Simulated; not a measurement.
Volume per atom (Å³) in related cells

A. Si (diamond, Fd-3m)
B. SiC (3C, zinc blende, F-43m)

Plane-wave PAW calculations with the program, its PAW set soft_1. Each column's cells are at rest at that level; cells on a host keep its relaxed lattice. The structures are the rest points that the relaxations reached, not proven lowest.

```csv
system,PBE
A,20.46
B,10.50
```

With PBE the value of A exceeds that of B by 9.96 Å³.
